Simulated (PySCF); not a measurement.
**S2 (sulfur dimer): USCS-MP2/cc-pVTZ**

Aim: the vertical ionisation energy of S2 (sulfur dimer) at USCS-MP2/cc-pVTZ, from 2 runs. Input form: a Python script.

The results are computed with PySCF 2.14.0.

10 further runs of the same task are left out: 1 that didn't finish, 9 set aside as unsound or not needed. Runs told in other sessions of the task aren't counted.

**1. The molecule**

S2 has 2 atoms, charge 0, and is taken as a triplet. SMILES: `S=S`. Geometry: the measured bond length.

Bond lengths: S1–S2 1.889 Å.

**2. The energy at USCS-MP2/cc-pVTZ**

Contents of run.py:

```python
from pyscf import gto, mp

mol = gto.M(
    atom='S 0.000000 0.000000 0.000000; S 0.000000 0.000000 1.889200',
    basis='cc-pvtz',
    verbose=4,
    max_memory=1860,
    spin=2,
    charge=0,
)

mf = mol.UHF()
mf.conv_tol = 1e-10
mf.kernel()
if not mf.converged:
    mf = mf.newton().run(mf.mo_coeff, mf.mo_occ)

pt = mp.MP2(mf, frozen=10).run()
e_tot = mf.e_tot + 1.2 * pt.e_corr_os + pt.e_corr_ss / 3
print('Final energy', e_tot)
```

Started as:

```bash
$ OMP_NUM_THREADS=1 python run.py
```

What it wrote:

```text
PySCF version 2.14.0

[INPUT] num. atoms = 2
[INPUT] num. electrons = 32
[INPUT] charge = 0
[INPUT] spin (= nelec alpha-beta = 2S) = 2
[INPUT] symmetry False subgroup None
[INPUT] Mole.unit = angstrom
[INPUT] Symbol           X                Y                Z      unit          X                Y                Z       unit  Magmom
[INPUT]  1 S      0.000000000000   0.000000000000   0.000000000000 AA    0.000000000000   0.000000000000   0.000000000000 Bohr   0.0
[INPUT]  2 S      0.000000000000   0.000000000000   1.889200000000 AA    0.000000000000   0.000000000000   3.570070594528 Bohr   0.0

nuclear repulsion = 71.7072655068389
number of shells = 18
number of NR pGTOs = 118
number of NR cGTOs = 68
basis = cc-pvtz
ecp = {}

******** <class 'pyscf.scf.uhf.UHF'> ********
method = UHF
initial guess = minao
damping factor = 0
level_shift factor = 0
DIIS = <class 'pyscf.scf.diis.CDIIS'>
diis_start_cycle = 1
diis_space = 8
diis_damp = 0
SCF conv_tol = 1e-10
SCF conv_tol_grad = None
SCF max_cycles = 50
direct_scf = True
direct_scf_tol = 1e-13
number electrons alpha = 17  beta = 15
Set gradient conv threshold to 1e-05
init E= -795.15606979316
[... the frontier-level lines of each cycle are left out ...]

cycle= 1 E= -795.069344913318  delta_E= 0.0867  |g|= 0.159  |ddm|= 1.06
cycle= 2 E= -795.091404927204  delta_E= -0.0221  |g|= 0.0712  |ddm|= 0.192
cycle= 3 E= -795.095286572431  delta_E= -0.00388  |g|= 0.0294  |ddm|= 0.0597
cycle= 4 E= -795.096605429586  delta_E= -0.00132  |g|= 0.00597  |ddm|= 0.0527
cycle= 5 E= -795.09665927218  delta_E= -5.38e-05  |g|= 0.00151  |ddm|= 0.00991
cycle= 6 E= -795.09666295106  delta_E= -3.68e-06  |g|= 0.000411  |ddm|= 0.00227
cycle= 7 E= -795.096663232342  delta_E= -2.81e-07  |g|= 0.000132  |ddm|= 0.00065
cycle= 8 E= -795.09666326387  delta_E= -3.15e-08  |g|= 3.54e-05  |ddm|= 0.000262
cycle= 9 E= -795.096663266126  delta_E= -2.26e-09  |g|= 8.06e-06  |ddm|= 7.44e-05
cycle= 10 E= -795.096663266233  delta_E= -1.07e-10  |g|= 1.25e-06  |ddm|= 1.52e-05
cycle= 11 E= -795.096663266236  delta_E= -3.07e-12  |g|= 3.44e-07  |ddm|= 2.48e-06
Extra cycle  E= -795.096663266235  delta_E= 5.68e-13  |g|= 1.66e-07  |ddm|= 5.94e-07
converged SCF energy = -795.096663266235  <S^2> = 2.0521624  2S+1 = 3.0345757

******** <class 'pyscf.mp.ump2.UMP2'> ********
nocc = (np.int64(7), np.int64(5)), nmo = (58, 58)
frozen orbitals 10
E(UMP2) = -795.408774067005  E_corr = -0.312110800769685
E(SCS-UMP2) = -795.399152800481  E_corr = -0.302489534245842
E_corr(same-spin) = -0.0831270307820537
E_corr(oppo-spin) = -0.228983769987631
Final energy -795.3991528004811
```

Run time: 1.6 s. Hardware: 1 thread of Arm Neoverse V1, shared host; peak memory 0.14 GiB.

**3. The doublet cation, same level**

Contents of mol.xyz:

```xyz
2
S2
S      0.000000     0.000000     0.000000
S      0.000000     0.000000     1.889200
```

Contents of job.py:

```python
from pyscf import gto, scf, mp

mol = gto.Mole()
mol.atom = 'mol.xyz'
mol.max_memory = 1860
mol.verbose = 4
mol.basis = 'cc-pvtz'
mol.spin = 1
mol.charge = 1
mol.build()

mf = scf.UHF(mol)
mf.conv_tol = 1e-10
mf.kernel()
if not mf.converged:
    mf = mf.newton().run(mf.mo_coeff, mf.mo_occ)

pt = mp.MP2(mf, frozen=10).run()
e_tot = mf.e_tot + 1.2 * pt.e_corr_os + pt.e_corr_ss / 3
print(f'total energy: {e_tot:.8f} hartree')
```

Started as:

```bash
$ OMP_NUM_THREADS=1 python job.py
```

What it wrote:

```text
PySCF version 2.14.0

[INPUT] num. atoms = 2
[INPUT] num. electrons = 31
[INPUT] charge = 1
[INPUT] spin (= nelec alpha-beta = 2S) = 1
[INPUT] symmetry False subgroup None
[INPUT] Mole.unit = angstrom
[INPUT] Symbol           X                Y                Z      unit          X                Y                Z       unit  Magmom
[INPUT]  1 S      0.000000000000   0.000000000000   0.000000000000 AA    0.000000000000   0.000000000000   0.000000000000 Bohr   0.0
[INPUT]  2 S      0.000000000000   0.000000000000   1.889200000000 AA    0.000000000000   0.000000000000   3.570070594528 Bohr   0.0

nuclear repulsion = 71.7072655068389
number of shells = 18
number of NR pGTOs = 118
number of NR cGTOs = 68
basis = cc-pvtz
ecp = {}

******** <class 'pyscf.scf.uhf.UHF'> ********
method = UHF
initial guess = minao
damping factor = 0
level_shift factor = 0
DIIS = <class 'pyscf.scf.diis.CDIIS'>
diis_start_cycle = 1
diis_space = 8
diis_damp = 0
SCF conv_tol = 1e-10
SCF conv_tol_grad = None
SCF max_cycles = 50
direct_scf = True
direct_scf_tol = 1e-13
number electrons alpha = 16  beta = 15
Set gradient conv threshold to 1e-05
init E= -795.15606979316

[... the frontier-level lines of each cycle are left out ...]


cycle= 1 E= -794.684902130402  delta_E= 0.471  |g|= 0.273  |ddm|= 1.05
cycle= 2 E= -794.740677369157  delta_E= -0.0558  |g|= 0.102  |ddm|= 0.368
cycle= 3 E= -794.746040211574  delta_E= -0.00536  |g|= 0.0268  |ddm|= 0.0724
cycle= 4 E= -794.746945657716  delta_E= -0.000905  |g|= 0.00908  |ddm|= 0.0386
cycle= 5 E= -794.74706617424  delta_E= -0.000121  |g|= 0.00212  |ddm|= 0.014
cycle= 6 E= -794.747072607065  delta_E= -6.43e-06  |g|= 0.000609  |ddm|= 0.00271
cycle= 7 E= -794.747073173262  delta_E= -5.66e-07  |g|= 0.00014  |ddm|= 0.000832
cycle= 8 E= -794.747073205171  delta_E= -3.19e-08  |g|= 3.13e-05  |ddm|= 0.000253
cycle= 9 E= -794.747073206761  delta_E= -1.59e-09  |g|= 7.17e-06  |ddm|= 6.44e-05
cycle= 10 E= -794.747073206851  delta_E= -9.05e-11  |g|= 1.91e-06  |ddm|= 1.36e-05
Extra cycle  E= -794.747073206855  delta_E= -3.64e-12  |g|= 1.01e-06  |ddm|= 1.95e-06
converged SCF energy = -794.747073206855  <S^2> = 0.77791048  2S+1 = 2.0277184

******** <class 'pyscf.mp.ump2.UMP2'> ********
nocc = (np.int64(6), np.int64(5)), nmo = (58, 58)
frozen orbitals 10
E(UMP2) = -795.069665824746  E_corr = -0.322592617891499
E(SCS-UMP2) = -795.064116568951  E_corr = -0.317043362096223
E_corr(same-spin) = -0.0808474377387421
E_corr(oppo-spin) = -0.241745180152757
total energy: -795.06411657 hartree
```

Run time: 1.6 s. Hardware: 1 thread of Arm Neoverse V1, shared host; peak memory 0.14 GiB.

**4. Summary of results**

Level: USCS-MP2/cc-pVTZ, 10 core orbitals frozen.

```
                                                                  quantity          value
                                                  triplet S2: total energy  -795.39915 Eh
                          triplet S2: dipole moment (Hartree–Fock density)         0.00 D
    triplet S2: HOMO energy (Hartree–Fock orbitals) (highest over α and β)      -10.33 eV
     triplet S2: LUMO energy (Hartree–Fock orbitals) (lowest over α and β)        0.33 eV
                  triplet S2: correlation energy (10 core orbitals frozen)     -302.5 mEh
                             triplet S2: ⟨S²⟩ of the reference determinant          2.052
                                              doublet cation: total energy  -795.06412 Eh
doublet cation: HOMO energy (Hartree–Fock orbitals) (highest over α and β)      -18.05 eV
 doublet cation: LUMO energy (Hartree–Fock orbitals) (lowest over α and β)       -8.73 eV
              doublet cation: correlation energy (10 core orbitals frozen)     -317.0 mEh
                         doublet cation: ⟨S²⟩ of the reference determinant          0.778
                        vertical ionisation energy (to the doublet cation)       9.117 eV
```

**Reading.** The vertical ionisation energy comes to 9.12 eV (210 kcal/mol).
